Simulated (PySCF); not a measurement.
Isomers of C5H8, one conformer each; single-point electronic energies without zero-point terms and without any empirical dispersion term.

Level: PBE0/pcSseg-1 in PySCF, non-relativistic, each on one gas-phase PBE0-D3(BJ)/def2-SVP geometry that isn't relaxed in the solvent. The solvent is an IEF-PCM continuum (Bondi radii, 1.10 Å for H, scaled by 1.2). Specific hydrogen bonds and non-electrostatic terms are outside this model.

```tsv
isomer	relative energy, gas (kcal/mol)	dipole (D)
`C#CC(C)C`	0.0	0.74
`C#CCCC`	0.2	0.85
```

Q: How do the relative energies look in chloroform (ε = 4.711)?

A: 
```tsv
isomer	relative energy, solvent (kcal/mol)	E(solvent) − E(gas) (kcal/mol)	dipole in solvent (D)
`C#CC(C)C`	0.0	-2.3	0.97
`C#CCCC`	0.1	-2.4	1.06
```

The order is unchanged. Conformers: `[CH:1]#[C:2][CH2:3][CH2:4][CH3:5]` with C2–C3–C4–C5 180°. The gains span 0.1 kcal/mol, the gas-phase energies 0.2 kcal/mol.

Run times: 3 timed runs behind this (PBE0/pcSseg-1 NMR shielding; inputs of 13 atoms) took 12 to 24 s of wall time each, on one thread of Arm Neoverse V1 (where recorded). Some hosts were shared, so the times are rough.
